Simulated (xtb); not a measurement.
**C2H4F2OS (SMILES O=S(CF)CF): GFN2-xTB**

Aim: the vertical ionisation energy of C2H4F2OS at GFN2-xTB, from 2 runs. 

The calculation is run with xtb 6.7.1.

16 further runs of the same task are left out: 16 set aside as unsound or not needed.

## (1) The molecule

C2H4F2OS: 10 atoms, total charge 0, spin state singlet. As SMILES, `O=S(CF)CF`. The shape is that of a GFN2-xTB optimisation. This is one conformer, not always the lowest.

Bond lengths: O1–S2 1.449 Å, S2–C3 1.890 Å, C3–F4 1.359 Å, S2–C5 1.890 Å, C5–F6 1.359 Å, C3–H7 1.092 Å, C3–H8 1.091 Å, C5–H9 1.092 Å, C5–H10 1.091 Å. Some angles: O1–S2–C3 105.4°, O1–S2–C5 105.4°, C3–S2–C5 91.7°, S2–C3–F4 107.4°, S2–C5–F6 107.4°, S2–C3–H7 109.3°, S2–C3–H8 111.2°, F4–C3–H7 108.2°, F4–C3–H8 107.6°, S2–C5–H9 109.4°.

## (2) Energy and forces at GFN2-xTB

File mol.xyz:

```xyz
10
C2H4F2OS
O     -1.97906000    -0.46881000    -0.32887000
S     -0.81000000    -0.56331000     0.52156000
C      0.60460000    -1.06791000    -0.62629000
F      0.60210000    -2.42493000    -0.70302000
C     -0.14632000     1.20120000     0.65838000
F     -0.80660000     1.80578000     1.68128000
H      0.41937000    -0.66864000    -1.62560000
H      1.56992000    -0.76200000    -0.21978000
H     -0.37079000     1.74472000    -0.26171000
H      0.91678000     1.20390000     0.90406000
```

Command:

```bash
$ xtb mol.xyz --chrg 0 --uhf 0 --json --grad | tee run.log
```

The log of the run:

```text
* xtb version 6.7.1
[...]
          :  # basis functions                  34          :
[...]
          :  # electrons                        38          :
[...]
          :  Hamiltonian                  GFN2-xTB          :
[...]
          :  net charge                          0          :
          :  unpaired electrons                  0          :
[...]
   *** convergence criteria satisfied after 11 iterations ***
[...]
         ::                     SUMMARY                     ::
         :::::::::::::::::::::::::::::::::::::::::::::::::::::
         :: total energy             -23.048276303738 Eh    ::
         :: gradient norm              0.000431598194 Eh/a0 ::
         :: HOMO-LUMO gap              4.717866400445 eV    ::
         ::.................................................::
         :: SCC energy               -23.161835952852 Eh    ::
         :: -> isotropic ES            0.057548206823 Eh    ::
         :: -> anisotropic ES          0.004061821976 Eh    ::
         :: -> anisotropic XC         -0.006440247410 Eh    ::
         :: -> dispersion             -0.005732674614 Eh    ::
         :: repulsion energy           0.113559649114 Eh    ::
         :: add. restraining           0.000000000000 Eh    ::
         :: total charge               0.000000000000 e     ::
         :::::::::::::::::::::::::::::::::::::::::::::::::::::
[...]
        19        2.0000           -0.4205787             -11.4445 (HOMO)
        20                         -0.2472003              -6.7267 (LUMO)
[...]
     #   Z          covCN         q      C6AA      α(0)
     1   8 O        0.860    -0.449    22.675     6.384
     2  16 S        2.812     0.482   122.938    18.661
     3   6 C        3.592     0.052    20.312     6.529
     4   9 F        0.800    -0.222    11.465     4.000
     5   6 C        3.592     0.052    20.311     6.529
     6   9 F        0.800    -0.222    11.465     4.000
     7   1 H        0.924     0.086     1.919     2.166
     8   1 H        0.924     0.067     2.119     2.277
     9   1 H        0.924     0.086     1.920     2.167
    10   1 H        0.924     0.067     2.118     2.276
[...]
molecular dipole:
                 x           y           z       tot (Debye)
 q only:        1.394       0.388       0.127
   full:        1.644       0.633      -0.159       4.495
molecular quadrupole (traceless):
[...]
          | TOTAL ENERGY              -23.048276303738 Eh   |
          | GRADIENT NORM               0.000431598194 Eh/α |
          | HOMO-LUMO GAP               4.717866400445 eV   |
           -------------------------------------------------
[...]
```

Standard error:

```text
normal termination of xtb
```

Run time: 0.043 s. Hardware: 1 thread of Intel Xeon Platinum 8488C (Sapphire Rapids), shared host.

## (3) The doublet cation, same level

File in.coord:

```
$coord angs
    -1.9790600    -0.4688100    -0.3288700  O
    -0.8100000    -0.5633100     0.5215600  S
     0.6046000    -1.0679100    -0.6262900  C
     0.6021000    -2.4249300    -0.7030200  F
    -0.1463200     1.2012000     0.6583800  C
    -0.8066000     1.8057800     1.6812800  F
     0.4193700    -0.6686400    -1.6256000  H
     1.5699200    -0.7620000    -0.2197800  H
    -0.3707900     1.7447200    -0.2617100  H
     0.9167800     1.2039000     0.9040600  H
$end
```

Command:

```bash
$ xtb in.coord -c 1 -u 1 --gfn 2 --grad | tee xtb.out
```

The log of the run:

```text
* xtb version 6.7.1
[...]
          :  # basis functions                  34          :
[...]
          :  # electrons                        37          :
[...]
          :  Hamiltonian                  GFN2-xTB          :
[...]
          :  net charge                          1          :
          :  unpaired electrons                  1          :
[...]
   *** convergence criteria satisfied after 12 iterations ***
[...]
         ::                     SUMMARY                     ::
         :::::::::::::::::::::::::::::::::::::::::::::::::::::
         :: total energy             -22.509677495747 Eh    ::
         :: gradient norm              0.053971779238 Eh/a0 ::
         :: HOMO-LUMO gap              5.084572919013 eV    ::
         ::.................................................::
         :: SCC energy               -22.623237144861 Eh    ::
         :: -> isotropic ES            0.155706537080 Eh    ::
         :: -> anisotropic ES          0.002744052282 Eh    ::
         :: -> anisotropic XC         -0.004677567592 Eh    ::
         :: -> dispersion             -0.005026736894 Eh    ::
         :: repulsion energy           0.113559649114 Eh    ::
         :: add. restraining           0.000000000000 Eh    ::
         :: total charge               1.000000000000 e     ::
         :::::::::::::::::::::::::::::::::::::::::::::::::::::
[...]
        19        1.0012           -0.6520456             -17.7431 (HOMO)
        20                         -0.4651910             -12.6585 (LUMO)
[...]
     #   Z          covCN         q      C6AA      α(0)
     1   8 O        0.860    -0.315    20.057     6.005
     2  16 S        2.812     0.909   109.309    17.597
     3   6 C        3.592     0.013    21.001     6.639
     4   9 F        0.800    -0.128    10.521     3.832
     5   6 C        3.592     0.013    21.001     6.639
     6   9 F        0.800    -0.128    10.521     3.832
     7   1 H        0.924     0.168     1.275     1.766
     8   1 H        0.924     0.151     1.386     1.841
     9   1 H        0.924     0.168     1.275     1.766
    10   1 H        0.924     0.151     1.386     1.841
[...]
molecular dipole:
                 x           y           z       tot (Debye)
 q only:        0.572      -0.066       0.450
   full:        0.639      -0.003       0.377       1.886
molecular quadrupole (traceless):
[...]
          | TOTAL ENERGY              -22.509677495747 Eh   |
          | GRADIENT NORM               0.053971779238 Eh/α |
          | HOMO-LUMO GAP               5.084572919013 eV   |
           -------------------------------------------------
[...]
```

Standard error:

```text
normal termination of xtb
```

It took 0.055 s on 1 thread of Intel Xeon Platinum 8488C (Sapphire Rapids), shared host.

## (4) Results

Level: GFN2-xTB.

```
                                          quantity          value
                    singlet C2H4F2OS: total energy   -23.04828 Eh
                   singlet C2H4F2OS: dipole moment         4.50 D
                     singlet C2H4F2OS: HOMO energy      -11.44 eV
                     singlet C2H4F2OS: LUMO energy       -6.73 eV
                   singlet C2H4F2OS: HOMO–LUMO gap        4.72 eV
               singlet C2H4F2OS: dispersion energy  -15.05 kJ/mol
        singlet C2H4F2OS: largest force on an atom     0.015 eV/Å
  singlet C2H4F2OS: mean polarisability (D4 model)     55.0 bohr³
                      doublet cation: total energy   -22.50968 Eh
       doublet cation: HOMO energy (partly filled)      -17.74 eV
                       doublet cation: LUMO energy      -12.66 eV
                 doublet cation: dispersion energy  -13.20 kJ/mol
          doublet cation: largest force on an atom     1.432 eV/Å
    doublet cation: mean polarisability (D4 model)     51.8 bohr³
vertical ionisation energy (to the doublet cation)      14.656 eV
```

**Reading.** Removing an electron at fixed nuclei costs 14.66 eV (338 kcal/mol). No empirical shift is applied, and without it xTB methods put this difference several eV too high. Mulliken charges (doublet cation) run from -0.32 on O1 to +0.91 on S2.
